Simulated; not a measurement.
Rock-salt HfC, treated with PBE (PAW).

A relaxed, unreconstructed slab of the (100) face has 12 atoms, two equal faces of 10.818 Å² each and an energy of -95842.5533 eV. A bulk cell of 4 atoms with the same orientation and in-plane k mesh has -31948.2898 eV. Energies are extrapolated to zero smearing.

Numerical settings: plane-wave cutoff 500 eV, 14×14×1 k mesh (along the axes of the cell as run), Fermi–Dirac smearing 0.05 eV, scalar-relativistic PAW data made under PBE.

Worked out: γ = (E_slab − N E_bulk per atom)/2A = [-95842.5533 − 12 × (-31948.2898/4)]/(2 × 10.818) = 0.1070 eV/Å². With 16.022 J/m² per eV/Å² this is 1.72 J/m², or 1.16 eV per surface cell and face.
